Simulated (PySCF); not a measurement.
Species: 1-isocyanoprop-2-yne, C4H3N.
Geometry (PBE0-D3(BJ)/def2-SVP, Å), atoms numbered from 1 in this order:
```xyz
8
C4H3N angstrom
C      2.6716   -0.0427    0.3965
N      1.5545   -0.3638    0.2405
C      0.2053   -0.7479    0.0511
C     -0.7028    0.3861   -0.1040
C     -1.4717    1.3092   -0.2342
H     -0.1105   -1.3618    0.9116
H      0.1452   -1.3967   -0.8390
H     -2.1534    2.1320   -0.3508
```

Computed with core-valence-separated Tamm–Dancoff BHandHLYP/aug-pcX-1 (pcseg-1 on H) in PySCF, non-relativistic, gas phase, PBE0-D3(BJ)/def2-SVP geometry. No empirical shift is added; at this level the pattern usually sits a few eV under experiment.

The lowest roots of each edge with f over 0.003 (five at most, numbered afresh; weaker and dark ones are left out), with transition dipoles (au) in the frame of the coordinates:

```csv
root,edge,E (eV),f,μx,μy,μz
1,C,283.17,0.0811,0.0280,-0.1043,0.0060
2,C,283.27,0.0803,0.0154,-0.0020,-0.1064
3,C,283.46,0.0657,0.0736,0.0628,0.0095
4,C,283.68,0.0486,-0.0631,-0.0542,-0.0083
5,C,283.81,0.1147,0.0186,-0.0025,-0.1270
6,N,398.79,0.0454,-0.0166,0.0660,-0.0035
7,N,398.79,0.0466,0.0099,-0.0012,-0.0683
8,N,401.50,0.0167,-0.0405,-0.0052,-0.0058
```

Question: Molecules are fixed in this frame and the field points along y. What effective strengths 3 f cos²θ do the roots have (θ between field and μ)?

Answer: root 1 (C1): 0.226, root 2 (C1): 0.000, root 3 (C5): 0.082, root 4 (C4): 0.061, root 5 (C4 + C5): 0.000, root 6 (N2): 0.128, root 7 (N2): 0.000, root 8 (N2): 0.001. Root 1 is the strongest. Averaged over all orientations cos²θ is 1/3, which gives f back.

The run took 9.4 s wall on Intel Xeon Platinum 8259CL at 2.50 GHz, one thread, on a shared host, and the process peaked at 0.71 GiB of memory.
